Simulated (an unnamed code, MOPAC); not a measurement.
Reaction (SMILES): [Si](N)(C)(C)N -> [CH3] (CH3) + C[Si](N)N (the C-Si bond breaks)

Wanted: bond dissociation energy (enthalpy at 298 K), in kcal/mol. Set-up: no spin-orbit coupling; UHF or UKS for open shells; PM7 with its own dispersion and hydrogen-bond terms; dispersion terms only where a functional's name holds one; frozen cores in correlated levels; non-relativistic. CBS marks a two-point X^-3 extrapolation of the correlation energy; Hartree-Fock from the larger set. First-principles rows: single points at B3LYP-D3(BJ) geometries (unnamed code), with unscaled harmonic terms from B3LYP/6-31G* (unnamed code) at its own minima. Semi-empirical rows: MOPAC heats of formation at their own minima for 298 K.

```
species       coefficient  E at HF/3-21G (unnamed code), Eh  E at PBE/def2-TZVPD (unnamed code), Eh  H(298 K) - E, kcal/mol  heat of formation at PM7 (MOPAC), kcal/mol
------------  -----------  --------------------------  --------------------------------  ----------------------  ------------------------------------------
C[Si](C)(N)N           -1                  -476.90880                        -481.00338                   85.84                                      -49.03
[CH3] (CH3)            +1                   -39.34250                         -39.78820                   21.26                                       27.97
C[Si](N)N              +1                  -437.44687                        -441.07193                   60.75                                      -26.23
```

Coupled cluster (unnamed code) is a level with limits of its own, used here on species with T1 under 0.025 (0.045 for open shells) and stable references: CCSD(T)/CBS(cc-pV(T+d)Z,cc-pV(Q+d)Z). Value to compare with, CCSD(T)/CBS(cc-pV(T+d)Z,cc-pV(Q+d)Z) (unnamed code): 94.0 kcal/mol. 1 Eh = 627.5095 kcal/mol.

Q: Compute it at each level from the table, and compare with CCSD(T)/CBS(cc-pV(T+d)Z,cc-pV(Q+d)Z) (unnamed code).

A: 
- HF/3-21G: the sum of coefficient times E is 0.11943 Eh, or 74.94 kcal/mol; the thermal terms add -3.83. Result: 71.1 kcal/mol. Its difference against CCSD(T)/CBS(cc-pV(T+d)Z,cc-pV(Q+d)Z) (unnamed code) is -22.9 kcal/mol.
- PBE/def2-TZVPD: the sum of coefficient times E is 0.14325 Eh, or 89.89 kcal/mol; the thermal terms add -3.83. Result: 86.1 kcal/mol. Its difference against CCSD(T)/CBS(cc-pV(T+d)Z,cc-pV(Q+d)Z) (unnamed code) is -7.9 kcal/mol.
- PM7: the sum of coefficient times heat of formation is 50.77 kcal/mol; it needs no thermal term. Its difference against CCSD(T)/CBS(cc-pV(T+d)Z,cc-pV(Q+d)Z) (unnamed code) is -43.2 kcal/mol.
